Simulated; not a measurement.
Results of PBEsol (PAW) for GaS (P6₃/mmc, No. 194).

Problem. Estimate the interlayer binding energy, layer repeat distance and gap between the layers that the calculation returns.

Solution. 
interlayer binding energy: 1.5 meV/Å²
layer repeat distance: 8.011 Å
gap between the layers: 3.401 Å

Note: the cell has widely spaced layers and the level no dispersion term, so their spacing and the moduli can rest on weak binding.

Spin–orbit coupling is not included.

The computed numbers hold no vibrational or temperature effects.

It cost about 5 core-minutes (a rough figure) of CPU time.
